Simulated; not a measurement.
A run for the program: R-PBE0/def2-TZVPPD on CH2O (SMILES C=O) with ghost functions, monomers drawn apart or pushed together. Files ending in .json are basis or fitting sets from the Basis Set Exchange.

Input:
```yaml
crystal:
  periodic: [false, false, false]
  atoms:
    - {symbol: C, position_ang: [0.00458516, 0.60717001, 2.41879472]}
    - {symbol: O, position_ang: [-0.39931194, -0.51337109, 2.57949786]}
    - {symbol: H, position_ang: [1.08408615, 0.84710345, 2.41999051]}
    - {symbol: H, position_ang: [-0.67750094, 1.46269446, 2.26739492]}
basis:
  gaussian:
    orbitals: def2-TZVPPD.json
    ghost_atoms:
      - {symbol: O, position_ang: [-0.15034444, 0.43763072, -0.11457981]}
      - {symbol: H, position_ang: [0.49207440, 0.16848233, -0.77929745]}
      - {symbol: H, position_ang: [-0.52355021, -0.38205229, 0.22990852]}
hamiltonian:
  xc: {name: PBE0}
scf: {lower_state_search: off}
```

The log:

```
WARN dft: RAYON_NUM_THREADS=1 ignored (pool sized by the plan → 1); use --threads N
Functional definition: PBE0
these checks for a lower state are left out or cut short: stability, starts, cluster_reference, orbital_swaps, neighbouring_geometries, increment
integrals: 0.06 GiB planned
762 factors; their error is unknown
mean field: 0.67 GiB planned
mean field evaluation 1: about -3110.7271 eV, gradient 4.0e1 eV
mean field evaluation 2: about -3105.0104 eV, gradient 6.9e1 eV
mean field evaluation 4: about -3113.5198 eV, gradient 2.0e0 eV
mean field evaluation 8: about -3113.5296 eV, gradient 4.9e-2 eV
mean field -3113.52963417 eV, -114.4201036295 hartree, gradient 3.3e-6 eV, S^2 0.000000; 0 other end points of the search recorded, 0 dependent functions left out
reference -3113.52966412 eV, -114.4201047301 hartree; 8, 8 occupied and 177, 177 virtual orbitals, 762 factors
Total energy: -3113.52966412 eV, -114.4201047301 hartree
Checks for a lower state left out: stability, starts, cluster_reference, orbital_swaps, neighbouring_geometries, increment
```

The run converged.

Cost: roughly 1.4 core-seconds.
